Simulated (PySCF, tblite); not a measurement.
# C4H8S: protonation

Aim: compute the protonation of C4H8S (`C1CCSC1`).

Programs: tblite 0.8.0 and PySCF 2.14.0, with routines of our own; each step states its level. All values are computed. Atoms count from 0.

### 1 The system as given

13 atoms, charge 0, multiplicity 1; geometry from: start built from the parent or by distance geometry.

### 2 Geometry optimisation with GFN2-xTB

Job settings and geometry (Å):

```
{"job": {"kind": "relax", "xc": "GFN2-xTB", "basis": "xTB"}, "charge": 0, "multiplicity": 1}
C      0.587100    -0.818200    -0.110000
C     -0.859900    -0.524800     0.044700
C     -1.180300     0.899600     0.028700
S      0.359800     1.820800    -0.122700
C      1.437800     0.374800     0.057200
H      0.875600    -1.545800     0.674800
H      0.746900    -1.284900    -1.111400
H     -1.412700    -1.043400    -0.736600
H     -1.243100    -0.957900     1.016900
H     -1.768000     1.091200    -0.919000
H     -1.774200     1.264100     0.896000
H      2.022600     0.363300     0.995300
H      2.199600     0.362100    -0.749400
```

On the command line:

```bash
> OMP_NUM_THREADS=1 python redox_run.py task.json out
```

One launch serves the whole session: the jobs run in the order shown.

What it wrote:

```text
step      E/eV     max force
  0    -431.86071    3.235
  1    -432.10280    0.614
  2    -432.13484    0.574
  3    -432.20072    0.428
  4    -432.21374    0.425
  5    -432.22641    0.228
  6    -432.23227    0.171
  7    -432.23605    0.162
  8    -432.23815    0.151
  9    -432.23994    0.132
 10    -432.24172    0.130
 11    -432.24367    0.122
 12    -432.24596    0.146
 13    -432.24926    0.180
 14    -432.25473    0.241
 15    -432.26415    0.401
 16    -432.27984    0.504
 17    -432.30309    0.483
 18    -432.33207    0.426
 19    -432.35393    0.408
 20    -432.37016    0.391
 21    -432.36662    0.395
 22    -432.38963    0.220
 23    -432.39540    0.183
 24    -432.40354    0.182
 25    -432.40676    0.198
 26    -432.41194    0.137
 27    -432.41380    0.113
 28    -432.41517    0.112
 29    -432.41653    0.102
 30    -432.41823    0.124
 31    -432.41946    0.082
 32    -432.42015    0.065
 33    -432.42062    0.059
 34    -432.42117    0.064
 35    -432.42192    0.082
 36    -432.42286    0.079
 37    -432.42391    0.087
 38    -432.42518    0.110
 39    -432.42712    0.146
 40    -432.43030    0.219
 41    -432.43467    0.255
 42    -432.44010    0.189
 43    -432.44451    0.130
 44    -432.44716    0.145
 45    -432.45064    0.186
 46    -432.45362    0.168
 47    -432.45656    0.111
 48    -432.45776    0.069
 49    -432.45839    0.057
 50    -432.45871    0.048
 51    -432.45899    0.040
 52    -432.45920    0.033
 53    -432.45940    0.030
 54    -432.45950    0.019
 55    -432.45953    0.015
 56    -432.45955    0.011
 57    -432.45957    0.011
 58    -432.45958    0.009
```

Relaxation path: (not every step is listed)

| step | energy from step 0 (eV) | largest force (eV/Å) |
| --- | --- | --- |
| 0 | 0.0000 | 3.2350 |
| 1 | -0.2421 | 0.6140 |
| 2 | -0.2741 | 0.5738 |
| 3 | -0.3400 | 0.4285 |
| 4 | -0.3530 | 0.4255 |
| 5 | -0.3657 | 0.2275 |
| 6 | -0.3716 | 0.1708 |
| 7 | -0.3753 | 0.1618 |
| 8 | -0.3774 | 0.1514 |
| 12 | -0.3853 | 0.1457 |
| 16 | -0.4191 | 0.5035 |
| 20 | -0.5095 | 0.3906 |
| 24 | -0.5428 | 0.1816 |
| 28 | -0.5545 | 0.1124 |
| 32 | -0.5594 | 0.0648 |
| 36 | -0.5622 | 0.0787 |
| 40 | -0.5696 | 0.2191 |
| 44 | -0.5865 | 0.1446 |
| 48 | -0.5971 | 0.0691 |
| 52 | -0.5985 | 0.0326 |
| 53 | -0.5987 | 0.0296 |
| 54 | -0.5988 | 0.0193 |
| 55 | -0.5988 | 0.0150 |
| 56 | -0.5988 | 0.0109 |
| 57 | -0.5989 | 0.0107 |
| 58 | -0.5989 | 0.0085 |

Close pairs (by a distance rule), those that changed most:

| bond | before (Å) | after (Å) | change (Å) |
| --- | --- | --- | --- |
| C1–C2 | 1.460 | 1.520 | +0.059 |
| C0–C4 | 1.475 | 1.519 | +0.045 |
| C2–H9 | 1.131 | 1.091 | -0.041 |
| C0–C1 | 1.485 | 1.525 | +0.040 |
| C1–H8 | 1.131 | 1.092 | -0.039 |
| C2–S3 | 1.801 | 1.832 | +0.031 |
| C2–H10 | 1.113 | 1.088 | -0.025 |
| C0–H6 | 1.116 | 1.092 | -0.024 |

The next job starts from the end point, and lists it.

### 3 Infrared spectrum with GFN2-xTB

Job settings and geometry (Å):

```
{"job": {"kind": "ir", "xc": "GFN2-xTB", "basis": "xTB"}, "charge": 0, "multiplicity": 1}
C      0.544909    -0.841588    -0.291977
C     -0.843242    -0.553009     0.268705
C     -1.171604     0.872056    -0.144014
S      0.387418     1.819639     0.018883
C      1.423201     0.315559     0.153548
H      0.939837    -1.791272     0.069764
H      0.500183    -0.874579    -1.382471
H     -1.590169    -1.249744    -0.113137
H     -0.820275    -0.628116     1.357926
H     -1.486758     0.927500    -1.186582
H     -1.924520     1.340280     0.486027
H      1.726861     0.213798     1.196120
H      2.305381     0.450447    -0.468247
```

What it wrote:

```text
mode    cm-1     km/mol
  1     108.7      4.97
  2     273.9      0.03
  3     449.3      0.18
  4     514.5      2.43
  5     700.5      5.73
  6     706.7      0.72
  7     829.1      2.68
  8     879.0      0.36
  9     908.1      1.91
 10     951.4      0.89
 11    1016.8      0.01
 12    1023.4      0.84
 13    1052.6      1.01
 14    1094.3      0.14
 15    1131.6      1.37
 16    1187.0      0.70
 17    1203.2      2.90
 18    1245.0     11.40
 19    1247.7      6.97
 20    1306.2      0.23
 21    1327.5      0.85
 22    1456.9      1.31
 23    1462.1      0.44
 24    1476.2      1.30
 25    1488.4      0.11
 26    2969.3      1.69
 27    2970.8      5.78
 28    2979.9      3.05
 29    2991.9     90.56
 30    2993.1     19.85
 31    2999.1     45.09
 32    3015.5      1.60
 33    3016.5     32.17
ZPE 292.942  H(298)-E 309.024  G(298)-E 219.542 kJ/mol  S 300.12 J/(mol K)
```

The strongest bands and the atoms that carry them (share of the mass-weighted mode):

| cm⁻¹ | km/mol | atoms |
| --- | --- | --- |
| 700 | 5.7 | S3 28 %, C2 26 %, C4 22 % |
| 1245 | 11.4 | H9 25 %, H11 24 % |
| 1248 | 7.0 | H11 17 %, H9 16 %, H12 11 %, H10 11 % |
| 2971 | 5.8 | H9 38 %, H11 35 % |
| 2992 | 90.6 | H6 39 %, H8 33 % |
| 2993 | 19.9 | H7 57 %, H5 31 % |
| 2999 | 45.1 | H5 55 %, H7 28 % |
| 3016 | 32.2 | H12 50 %, H10 40 % |

### 4 Optimising the geometry at PBE0-D3(BJ)/def2-SVP

The job, as its differences from that of step 3:

```diff
@@ -1,2 +1,2 @@
-{"job": {"kind": "ir", "xc": "GFN2-xTB", "basis": "xTB"}, "charge": 0, "multiplicity": 1}
+{"job": {"xc": "PBE0", "basis": "def2-SVP", "d3": "d3bj", "grid": 1, "kind": "geom"}, "charge": 0, "multiplicity": 1}
 C      0.544909    -0.841588    -0.291977
```

What it wrote:

```text
step   0  E = -554.87746633  max force = 0.008876
step   1  E = -554.87841904  max force = 0.001733
step   2  E = -554.87843172  max force = 0.000055
optimisation converged
```

Wall time 23 s (1 thread of Arm Neoverse N1, shared host); peak memory 0.48 GiB.

Relaxation path:

| step | energy from step 0 (eV) | largest force component (eV/Å) |
| --- | --- | --- |
| 0 | 0.0000 | 0.4564 |
| 1 | -0.0259 | 0.0891 |
| 2 | -0.0263 | 0.0028 |

Distances of close pairs at the start and the end, largest changes first:

| bond | before (Å) | after (Å) | change (Å) |
| --- | --- | --- | --- |
| C2–H10 | 1.088 | 1.100 | +0.012 |
| C4–H12 | 1.088 | 1.100 | +0.012 |
| C0–H5 | 1.090 | 1.102 | +0.011 |
| C1–H7 | 1.090 | 1.102 | +0.011 |
| C0–H6 | 1.092 | 1.103 | +0.011 |
| C2–H9 | 1.091 | 1.101 | +0.011 |
| C1–H8 | 1.092 | 1.103 | +0.011 |
| C4–H11 | 1.091 | 1.101 | +0.011 |

The next job starts from the end point, and lists it.

| at the end point | value |
| --- | --- |
| point group (found at 0.08 Å tolerance) | C2 |
| rotational constants (GHz, main isotopes) | 6.041, 4.373, 2.802 |
| dipole moment (D) | 2.03 |

### 5 Harmonic vibrations (C4H8S): PBE0-D3(BJ)/def2-SVP

Job settings and geometry (Å):

```
{"job": {"xc": "PBE0", "basis": "def2-SVP", "d3": "d3bj", "grid": 2, "kind": "hessian"}, "charge": 0, "multiplicity": 1}
C      0.550869    -0.838361    -0.280464
C     -0.847842    -0.549544     0.249399
C     -1.170573     0.884205    -0.150394
S      0.389081     1.829328     0.030237
C      1.426912     0.324875     0.165993
H      0.946917    -1.800543     0.081738
H      0.526806    -0.883907    -1.382173
H     -1.599459    -1.253917    -0.141439
H     -0.851770    -0.637974     1.348758
H     -1.510053     0.940242    -1.196740
H     -1.944380     1.338764     0.485013
H      1.752124     0.201585     1.211115
H      2.323356     0.446387    -0.459094
```

What it wrote:

```text
coarse grid: 10928 points
cycle   1  E = -554.7995141180  dE =  4.056e-01  |g| = 2.419e-01  |ddm| = 3.612e+00
cycle   2  E = -554.8037614390  dE = -4.247e-03  |g| = 2.354e-01  |ddm| = 6.840e-01
cycle   3  E = -554.8181998493  dE = -1.444e-02  |g| = 3.861e-02  |ddm| = 2.835e-01
cycle   4  E = -554.8185457618  dE = -3.459e-04  |g| = 1.405e-02  |ddm| = 9.632e-02
cycle   5  E = -554.8186000900  dE = -5.433e-05  |g| = 4.320e-03  |ddm| = 3.101e-02
cycle   6  E = -554.8186048243  dE = -4.734e-06  |g| = 6.576e-04  |ddm| = 4.929e-03
final grid: 99560 points
cycle   7  E = -554.8784478400  dE = -2.068e-05  |g| = 8.213e-03  |ddm| = 2.680e-02
cycle   8  E = -554.8784331110  dE =  1.473e-05  |g| = 1.106e-02  |ddm| = 2.238e-02
cycle   9  E = -554.8784658359  dE = -3.272e-05  |g| = 4.992e-04  |ddm| = 1.416e-02
cycle  10  E = -554.8784658994  dE = -6.349e-08  |g| = 1.151e-04  |ddm| = 8.039e-04
cycle  11  E = -554.8784659025  dE = -3.099e-09  |g| = 3.648e-05  |ddm| = 1.858e-04
cycle  12  E = -554.8784659028  dE = -3.499e-10  |g| = 7.539e-06  |ddm| = 6.426e-05
cycle  13  E = -554.8784659028  dE = -1.364e-11  |g| = 1.536e-06  |ddm| = 1.358e-05
converged SCF energy = -554.8784659028

mode    cm-1
  1     118.0
  2     295.6
  3     485.2
  4     519.1
  5     700.4
  6     708.6
  7     833.5
  8     885.8
  9     904.7
 10     914.6
 11     988.5
 12    1035.2
 13    1059.9
 14    1064.9
 15    1165.3
 16    1213.0
 17    1234.7
 18    1272.2
 19    1296.6
 20    1330.1
 21    1360.8
 22    1450.5
 23    1453.0
 24    1466.1
 25    1481.7
 26    3066.8
 27    3066.8
 28    3078.0
 29    3078.6
 30    3124.4
 31    3131.3
 32    3149.3
 33    3150.3
ZPE 299.566  H(298)-E 315.436  G(298)-E 226.356 kJ/mol  S 298.78 J/(mol K)
```

Run time: 6.4 min. Hardware: 1 thread of Arm Neoverse N1, shared host; peak memory 1.7 GiB.

Zero-point energy 299.57 kJ/mol (xTB gave 292.94).

### 6 Single point (C4H8S): wB97X-D3(BJ)/def2-TZVP

Geometry: PBE0-D3(BJ)/def2-SVP.

The job, as its differences from that of step 5:

```diff
@@ -1,2 +1,2 @@
-{"job": {"xc": "PBE0", "basis": "def2-SVP", "d3": "d3bj", "grid": 2, "kind": "hessian"}, "charge": 0, "multiplicity": 1}
+{"job": {"kind": "sp", "xc": "wB97X", "basis": "def2-TZVP", "d3": "d3bj", "grid": 2}, "charge": 0, "multiplicity": 1}
 C      0.550869    -0.838361    -0.280464
```

What it wrote:

```text
coarse grid: 10928 points
cycle   1  E = -555.5971663566  dE =  6.990e-01  |g| = 2.617e-01  |ddm| = 2.541e+00
cycle   2  E = -555.6161663367  dE = -1.900e-02  |g| = 1.666e-01  |ddm| = 4.697e-01
cycle   3  E = -555.6224508032  dE = -6.284e-03  |g| = 4.064e-02  |ddm| = 1.590e-01
cycle   4  E = -555.6229174843  dE = -4.667e-04  |g| = 1.063e-02  |ddm| = 5.736e-02
cycle   5  E = -555.6229589099  dE = -4.143e-05  |g| = 4.196e-03  |ddm| = 2.246e-02
cycle   6  E = -555.6229646842  dE = -5.774e-06  |g| = 9.817e-04  |ddm| = 8.519e-03
final grid: 99560 points
cycle   7  E = -555.6138491112  dE = -4.544e-05  |g| = 3.551e-03  |ddm| = 3.292e-02
cycle   8  E = -555.6138503474  dE = -1.236e-06  |g| = 3.023e-03  |ddm| = 5.087e-03
cycle   9  E = -555.6138524154  dE = -2.068e-06  |g| = 2.287e-04  |ddm| = 2.295e-03
cycle  10  E = -555.6138524429  dE = -2.750e-08  |g| = 8.771e-05  |ddm| = 6.436e-04
cycle  11  E = -555.6138524456  dE = -2.764e-09  |g| = 2.684e-05  |ddm| = 1.661e-04
converged SCF energy = -555.6138524456
```

Wall time 21 s (1 thread of Arm Neoverse N1, shared host); peak memory 0.69 GiB.

### 7 Geometry optimisation with GFN2-xTB

This step treats C4H9S+, `C1CC[SH+]C1`.

Job settings and geometry (Å):

```
{"job": {"kind": "relax", "xc": "GFN2-xTB", "basis": "xTB"}, "charge": 1, "multiplicity": 1}
C      0.567100    -0.844500    -0.285700
C     -0.858600    -0.540900     0.226400
C     -1.153100     0.876600    -0.147200
S      0.386600     1.843900     0.009600
C      1.423700     0.321000     0.177300
H      0.935900    -1.802300     0.073000
H      0.527200    -0.878100    -1.393200
H     -1.588000    -1.244900    -0.136400
H     -0.842800    -0.644800     1.347500
H     -1.519400     0.937600    -1.191400
H     -1.951300     1.334800     0.478100
H      1.743700     0.194900     1.211000
H      2.312200     0.448700    -0.442500
H      0.271500     2.529200    -1.160300
```

What it wrote:

```text
step      E/eV     max force
  0    -433.74383    2.087
  1    -433.90317    1.197
  2    -433.96772    0.983
  3    -434.03543    0.956
  4    -434.07516    0.835
  5    -434.12395    0.698
  6    -434.15087    0.454
  7    -434.16432    0.374
  8    -434.17649    0.403
  9    -434.18918    0.389
 10    -434.19863    0.365
 11    -434.20420    0.243
 12    -434.20767    0.147
 13    -434.21039    0.134
 14    -434.21203    0.138
 15    -434.21305    0.104
 16    -434.21384    0.076
 17    -434.21458    0.086
 18    -434.21530    0.070
 19    -434.21600    0.082
 20    -434.21666    0.071
 21    -434.21725    0.063
 22    -434.21773    0.059
 23    -434.21820    0.065
 24    -434.21883    0.069
 25    -434.21970    0.085
 26    -434.22081    0.099
 27    -434.22205    0.092
 28    -434.22333    0.088
 29    -434.22462    0.084
 30    -434.22594    0.100
 31    -434.22729    0.092
 32    -434.22863    0.086
 33    -434.22991    0.098
 34    -434.23102    0.084
 35    -434.23186    0.075
 36    -434.23247    0.059
 37    -434.23295    0.072
 38    -434.23338    0.066
 39    -434.23368    0.041
 40    -434.23386    0.043
 41    -434.23400    0.041
 42    -434.23415    0.035
 43    -434.23434    0.032
 44    -434.23453    0.030
 45    -434.23469    0.028
 46    -434.23482    0.032
 47    -434.23494    0.034
 48    -434.23507    0.031
 49    -434.23520    0.031
 50    -434.23535    0.033
 51    -434.23550    0.042
 52    -434.23565    0.040
 53    -434.23578    0.031
 54    -434.23588    0.023
 55    -434.23596    0.022
 56    -434.23607    0.027
 57    -434.23615    0.032
 58    -434.23622    0.026
 59    -434.23625    0.015
 60    -434.23627    0.009
```

Along the way: (not every step is listed)

| step | energy from step 0 (eV) | largest force (eV/Å) |
| --- | --- | --- |
| 0 | 0.0000 | 2.0874 |
| 1 | -0.1593 | 1.1969 |
| 2 | -0.2239 | 0.9834 |
| 3 | -0.2916 | 0.9563 |
| 4 | -0.3313 | 0.8352 |
| 5 | -0.3801 | 0.6984 |
| 6 | -0.4070 | 0.4537 |
| 7 | -0.4205 | 0.3742 |
| 8 | -0.4327 | 0.4034 |
| 12 | -0.4638 | 0.1470 |
| 16 | -0.4700 | 0.0757 |
| 20 | -0.4728 | 0.0713 |
| 24 | -0.4750 | 0.0688 |
| 28 | -0.4795 | 0.0878 |
| 32 | -0.4848 | 0.0858 |
| 36 | -0.4886 | 0.0595 |
| 40 | -0.4900 | 0.0432 |
| 44 | -0.4907 | 0.0301 |
| 48 | -0.4912 | 0.0314 |
| 52 | -0.4918 | 0.0398 |
| 55 | -0.4921 | 0.0219 |
| 56 | -0.4922 | 0.0272 |
| 57 | -0.4923 | 0.0321 |
| 58 | -0.4924 | 0.0257 |
| 59 | -0.4924 | 0.0146 |
| 60 | -0.4924 | 0.0086 |

Close pairs (by a distance rule), those that changed most:

| bond | before (Å) | after (Å) | change (Å) |
| --- | --- | --- | --- |
| C1–H8 | 1.126 | 1.090 | -0.036 |
| C1–C2 | 1.495 | 1.525 | +0.030 |
| C2–H10 | 1.113 | 1.088 | -0.025 |
| C2–S3 | 1.825 | 1.848 | +0.023 |
| C2–H9 | 1.108 | 1.087 | -0.021 |
| C0–C1 | 1.545 | 1.524 | -0.021 |
| C0–H6 | 1.109 | 1.091 | -0.017 |
| S3–C4 | 1.850 | 1.834 | -0.017 |

The final coordinates are the input of the step that follows.

### 8 Harmonic vibrations with GFN2-xTB

Job settings and geometry (Å):

```
{"job": {"kind": "ir", "xc": "GFN2-xTB", "basis": "xTB"}, "charge": 1, "multiplicity": 1}
C      0.562946    -0.770894    -0.336015
C     -0.840594    -0.548316     0.214661
C     -1.218349     0.900727    -0.074499
S      0.351869     1.873785    -0.038610
C      1.395308     0.383686     0.190886
H      0.977241    -1.719852     0.001860
H      0.553985    -0.776194    -1.427335
H     -1.564145    -1.219206    -0.245829
H     -0.848412    -0.730510     1.289638
H     -1.669546     1.033538    -1.054702
H     -1.880264     1.320175     0.680181
H      1.572908     0.301278     1.263377
H      2.344540     0.529176    -0.318662
H      0.517251     1.953945    -1.378722
```

What it wrote:

```text
mode    cm-1     km/mol
  1     110.6      2.32
  2     278.6      0.88
  3     442.5      3.03
  4     520.3      5.53
  5     656.4      3.01
  6     665.5      3.17
  7     730.9     10.49
  8     773.5      7.48
  9     851.3      2.93
 10     881.0     12.68
 11     912.6      4.42
 12     945.3      4.31
 13    1002.7      9.46
 14    1027.4      1.71
 15    1062.8      0.22
 16    1085.2      0.34
 17    1126.6      1.60
 18    1176.4      2.85
 19    1177.0      8.49
 20    1225.4      3.86
 21    1228.6      2.88
 22    1293.6      2.47
 23    1323.5      0.29
 24    1421.0     12.40
 25    1427.0     14.49
 26    1464.3     18.68
 27    1474.1      5.25
 28    2287.5     75.50
 29    2997.0      5.02
 30    3012.8      5.03
 31    3017.7      4.71
 32    3029.0      0.78
 33    3034.0      0.34
 34    3036.9      0.63
 35    3040.5      0.47
 36    3042.4      2.87
ZPE 315.708  H(298)-E 332.366  G(298)-E 240.302 kJ/mol  S 308.79 J/(mol K)
```

The strongest bands and the atoms that carry them (share of the mass-weighted mode):

| cm⁻¹ | km/mol | atoms |
| --- | --- | --- |
| 731 | 10.5 | H13 67 % |
| 881 | 12.7 | C4 14 %, C0 12 %, H12 12 %, H5 11 % |
| 1003 | 9.5 | H5 16 %, C2 14 %, C1 14 %, H12 13 % |
| 1177 | 8.5 | C1 15 %, H6 14 %, H10 13 %, H9 10 % |
| 1421 | 12.4 | H11 43 %, H12 42 % |
| 1427 | 14.5 | H10 44 %, H9 41 % |
| 1464 | 18.7 | H6 28 %, H5 27 %, H8 18 %, H7 18 % |
| 2288 | 75.5 | H13 97 % |

### 9 Optimising the geometry at PBE0-D3(BJ)/def2-SVP

This step treats C4H9S+, `C1CC[SH+]C1`.

The job, as its differences from that of step 8:

```diff
@@ -1,2 +1,2 @@
-{"job": {"kind": "ir", "xc": "GFN2-xTB", "basis": "xTB"}, "charge": 1, "multiplicity": 1}
+{"job": {"xc": "PBE0", "basis": "def2-SVP", "d3": "d3bj", "grid": 1, "kind": "geom"}, "charge": 1, "multiplicity": 1}
 C      0.562946    -0.770894    -0.336015
```

What it wrote:

```text
step   0  E = -555.20862731  max force = 0.008815
step   1  E = -555.21014588  max force = 0.001913
step   2  E = -555.21018305  max force = 0.000281
step   3  E = -555.21019313  max force = 0.000167
optimisation converged
```

Run time: 34 s. Hardware: 1 thread of Arm Neoverse N1, shared host; peak memory 0.53 GiB.

Along the way:

| step | energy from step 0 (eV) | largest force component (eV/Å) |
| --- | --- | --- |
| 0 | 0.0000 | 0.4533 |
| 1 | -0.0413 | 0.0984 |
| 2 | -0.0423 | 0.0144 |
| 3 | -0.0426 | 0.0086 |

Distances of close pairs at the start and the end, largest changes first:

| bond | before (Å) | after (Å) | change (Å) |
| --- | --- | --- | --- |
| C4–H12 | 1.087 | 1.099 | +0.012 |
| C2–H9 | 1.087 | 1.099 | +0.011 |
| C0–H5 | 1.089 | 1.100 | +0.011 |
| C1–H7 | 1.089 | 1.100 | +0.011 |
| C0–H6 | 1.091 | 1.102 | +0.011 |
| C1–H8 | 1.090 | 1.101 | +0.011 |
| C4–H11 | 1.090 | 1.101 | +0.010 |
| C2–H10 | 1.088 | 1.098 | +0.010 |

The end geometry stands in the next job.

| at the end point | value |
| --- | --- |
| point group (found at 0.08 Å tolerance) | C1 |
| rotational constants (GHz, main isotopes) | 5.845, 4.228, 2.752 |

### 10 Harmonic vibrations (C4H9S+): PBE0-D3(BJ)/def2-SVP

Job settings and geometry (Å):

```
{"job": {"xc": "PBE0", "basis": "def2-SVP", "d3": "d3bj", "grid": 2, "kind": "hessian"}, "charge": 1, "multiplicity": 1}
C      0.554042    -0.793700    -0.333184
C     -0.850574    -0.558011     0.208230
C     -1.230248     0.893514    -0.079355
S      0.354456     1.853716     0.016754
C      1.407412     0.354389     0.178028
H      0.974276    -1.751240     0.009345
H      0.557575    -0.812722    -1.435327
H     -1.593327    -1.227620    -0.249672
H     -0.875296    -0.741715     1.293631
H     -1.632197     1.055386    -1.088906
H     -1.913025     1.343331     0.653917
H      1.620521     0.289771     1.255826
H      2.349715     0.540700    -0.356683
H      0.535830     2.084907    -1.308612
```

What it wrote:

```text
coarse grid: 11552 points
cycle   1  E = -555.1224290411  dE =  7.243e-01  |g| = 3.026e-01  |ddm| = 3.625e+00
cycle   2  E = -555.1227441312  dE = -3.151e-04  |g| = 3.091e-01  |ddm| = 9.681e-01
cycle   3  E = -555.1501100040  dE = -2.737e-02  |g| = 3.988e-02  |ddm| = 4.696e-01
cycle   4  E = -555.1504617815  dE = -3.518e-04  |g| = 1.762e-02  |ddm| = 5.992e-02
cycle   5  E = -555.1505387635  dE = -7.698e-05  |g| = 3.246e-03  |ddm| = 2.178e-02
cycle   6  E = -555.1505415753  dE = -2.812e-06  |g| = 8.447e-04  |ddm| = 4.165e-03
final grid: 104928 points
cycle   7  E = -555.2102385505  dE = -2.270e-05  |g| = 7.867e-03  |ddm| = 2.956e-02
cycle   8  E = -555.2102270056  dE =  1.154e-05  |g| = 1.021e-02  |ddm| = 1.870e-02
cycle   9  E = -555.2102550923  dE = -2.809e-05  |g| = 4.429e-04  |ddm| = 1.109e-02
cycle  10  E = -555.2102551459  dE = -5.363e-08  |g| = 1.280e-04  |ddm| = 6.855e-04
cycle  11  E = -555.2102551500  dE = -4.093e-09  |g| = 3.207e-05  |ddm| = 1.790e-04
cycle  12  E = -555.2102551503  dE = -2.769e-10  |g| = 6.359e-06  |ddm| = 4.615e-05
cycle  13  E = -555.2102551503  dE = -1.114e-11  |g| = 1.579e-06  |ddm| = 8.901e-06
converged SCF energy = -555.2102551503

mode    cm-1
  1     114.9
  2     287.0
  3     467.9
  4     514.2
  5     629.2
  6     644.4
  7     746.2
  8     780.2
  9     882.2
 10     895.0
 11     908.4
 12     918.4
 13     970.0
 14    1057.9
 15    1089.8
 16    1128.0
 17    1170.8
 18    1222.8
 19    1232.3
 20    1276.9
 21    1297.8
 22    1333.2
 23    1371.3
 24    1435.4
 25    1443.7
 26    1453.7
 27    1470.9
 28    2662.3
 29    3086.8
 30    3096.8
 31    3111.8
 32    3124.7
 33    3156.5
 34    3164.2
 35    3190.3
 36    3203.8
ZPE 326.219  H(298)-E 342.742  G(298)-E 250.880 kJ/mol  S 308.11 J/(mol K)
```

Wall time 7.8 min (1 thread of Arm Neoverse N1, shared host); peak memory 1.8 GiB.

Zero-point energy 326.22 kJ/mol (xTB gave 315.71).

[end of part 1 of 2]
